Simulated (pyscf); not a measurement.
HN=GeH₂ + NH₃ -> H₂N–NH₂ + GeH₂ [singlet], a concerted two-bond exchange (singlet surface; Ge–N, H–N broken, N–N, H–N formed). Optimised with ωB97X-D3(BJ)/def2-SVP in PySCF. Energies in kJ/mol from the separated reactants.

Small-basis levels: PySCF, no dispersion term, spherical d functions. AM1 to PM7: differences of heats of formation from MOPAC, which are fitted to 298 K values and so differ in kind from electronic energies by zero-point and thermal terms. 

```json
[
 {"level": "HF/STO-3G", "barrier": "347.5", "reaction energy": "+91.6"},
 {"level": "MP2/6-31G*+LANL2DZ", "barrier": "197.9", "reaction energy": "+139.6"},
 {"level": "SVWN5/6-31G*+LANL2DZ", "barrier": "[?]", "reaction energy": "+93.9"},
 {"level": "B3LYP/STO-3G", "barrier": "178.8", "reaction energy": "+268.7"},
 {"level": "B3LYP/3-21G", "barrier": "101.3", "reaction energy": "+154.1"},
 {"level": "B3LYP/6-31G*+LANL2DZ", "barrier": "163.4", "reaction energy": "+94.4"},
 {"level": "PBE/def2-SVP", "barrier": "[?]", "reaction energy": "+108.8"},
 {"level": "B3LYP/def2-SVP", "barrier": "163.1", "reaction energy": "+91.6"},
 {"level": "PM3", "barrier": "302.6", "reaction energy": "+190.6"},
 {"level": "ωB97M-D3(BJ)/def2-TZVP", "barrier": "[?]", "reaction energy": "+100.4"}
]
```

**Question.** Fill in the missing entries.

**Answer.** 
- SVWN5/6-31G*+LANL2DZ, barrier: 79.8
- PBE/def2-SVP, barrier: 118.1
- ωB97M-D3(BJ)/def2-TZVP, barrier: 227.5

Against the last row the barrier runs from -147.6 (SVWN5/6-31G*+LANL2DZ) to +120.1 kJ/mol (HF/STO-3G). At SVWN5/6-31G*+LANL2DZ, B3LYP/STO-3G, B3LYP/3-21G this geometry lies under one side, so the entry may be no barrier of that level: it is a single point on another level's saddle. ωB97M-D3(BJ)/def2-TZVP has limits of its own. On the product side the descent ends in an adduct with a Ge–N contact, 126.2 kJ/mol under the separated species and 252.7 kJ/mol under the saddle at ωB97X-D3(BJ)/def2-TZVP. What is counted as broken (Ge–N) persists as a longer contact in the product adduct; parting that adduct is a step of its own. The reactants may also form a dative adduct at HN=GeH₂; it and routes through it were not searched. At ωB97X-D3(BJ)/def2-TZVP the barrier from the zero used here is 237.1 kJ/mol. HN=GeH₂ lies 155.6 kJ/mol over its isomer H₂N–GeH: [singlet] (electronic energy, ωB97M-D3(BJ)/def2-TZVP). One saddle was located; it need not be the lowest between these sides. One closed-shell reference is unstable to symmetry breaking; treat the single-reference values with care. In the def2 sets elements up to Kr have no core potential.
